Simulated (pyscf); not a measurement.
# Elimination: H₂C=N–CH₃ → [HC–N=CH₂] [singlet] + hydrogen (H₂)

Gas phase, singlet surface, charge 0. Bonds broken: C1–H6, C3–H7. Bonds formed: H6–H7. Optimised with ωB97X-D3(BJ)/def2-SVP in PySCF.

Transition state (Å):

```xyz
8

C      0.3649    -0.4438    -0.0693
N     -0.4861     0.4999    -0.4278
C     -0.6298     1.6966    -0.2063
H      1.0967    -0.7770    -0.8145
H      0.0254    -1.1794     0.6692
H      1.2005     0.8455     0.8846
H      0.7976     1.6376     0.8088
H     -1.4283     2.3337    -0.6095
```

One imaginary mode, 872i cm⁻¹; descent along it reached the two sides named. The singlet product, written HC–N=CH₂ for its connectivity, is a nitrile ylide (HC⁻=N⁺=CH₂ ↔ HC≡N⁺–CH₂⁻), nearly linear at N, and not a carbene with a C–N single bond.

```
bond   change  reactant side (Å)  saddle  product side
-----  ------  -----------------  ------  ------------
C1–H6  breaks              1.109   1.808           3.4
C3–H7  breaks              1.110   1.753           2.7
H6–H7   forms              2.238   0.892         0.763
```

Electronic energies relative to the reactant's lowest minimum found (kcal/mol):

```json
[
 {"level": "ωB97X-D3(BJ)/def2-TZVP", "barrier": "82.2", "reaction energy": "+66.0", "reverse barrier": "16.2"},
 {"level": "PBE/def2-TZVP", "barrier": "67.4", "reaction energy": "+55.2", "reverse barrier": "12.1"},
 {"level": "r²SCAN/def2-TZVP", "barrier": "71.4", "reaction energy": "+57.7", "reverse barrier": "13.6"},
 {"level": "B3LYP-D3(BJ)/def2-TZVP", "barrier": "73.7", "reaction energy": "+58.1", "reverse barrier": "15.7"},
 {"level": "PBE0-D3(BJ)/def2-TZVP", "barrier": "76.5", "reaction energy": "+63.1", "reverse barrier": "13.4"},
 {"level": "M06-2X/def2-TZVP", "barrier": "80.0", "reaction energy": "+61.6", "reverse barrier": "18.4"},
 {"level": "ωB97M-D3(BJ)/def2-TZVP", "barrier": "79.3", "reaction energy": "+63.6", "reverse barrier": "15.7"},
 {"level": "HF/def2-TZVP", "barrier": "101.7", "reaction energy": "+69.0", "reverse barrier": "32.7"}
]
```

With ωB97M-D3(BJ)/def2-TZVP energies and thermal terms (ideal gas, 1 atm, RRHO with modes under 100 cm⁻¹ raised to 100, one conformer, R ln 2 for chiral ones without a mode under 150 cm⁻¹), in kcal/mol:

```tsv
T (K)	ΔH‡	ΔG‡	ΔH	ΔG
298	73.3	73.4	+55.9	+47.4
600	73.7	73.4	+57.4	+38.0
900	74.0	73.2	+57.9	+28.2
1200	74.0	72.9	+57.9	+18.3
```

H₂C=N–CH₃ lies 9.1 kcal/mol over its isomer H₃C–CH=NH (electronic energy, ωB97M-D3(BJ)/def2-TZVP). [HC–N=CH₂] [singlet] lies 57.8 kcal/mol over its isomer H₃C–C≡N (electronic energy, ωB97M-D3(BJ)/def2-TZVP). A second saddle between the same species, where both hydrogens leave the methyl carbon, lies higher (ωB97X-D3(BJ)/def2-SVP). The one shown still need not be the lowest.
